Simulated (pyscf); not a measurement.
Optimised with ωB97X-D3(BJ)/def2-SVP in PySCF.

Q: For the elementary gas-phase step HN=Ta(Cl)(Cl)–Cl (SMILES [NH]=[Ta]([Cl])([Cl])[Cl]) + H₂ (SMILES [H][H]) -> H₂N–TaH(Cl)(Cl)–Cl (SMILES [NH2][TaH]([Cl])([Cl])[Cl]) (singlet surface; H–H broken, H–N, H–Ta formed), what barrier and reaction energy does ωB97M-D3(BJ)/def2-TZVP give, measured from the separated reactants?

A: ΔE‡ = 26.1 kcal/mol, ΔE = -1.2 kcal/mol. Zero-point energy shifts the barrier by +3.0 kcal/mol. It is an addition across a multiple bond or ene-type step, with an imaginary mode of 1535i cm⁻¹. On the product side the descent ends in a point that may be a rotor saddle (no frequency run), 2.0 kcal/mol over the lowest minimum found and 25.5 kcal/mol under the saddle at ωB97X-D3(BJ)/def2-TZVP. At the saddle there is also a short H–Ta contact that neither side keeps. One saddle was located; it need not be the lowest between these sides. Elements past Kr carry the def2 core potentials, without spin-orbit coupling.
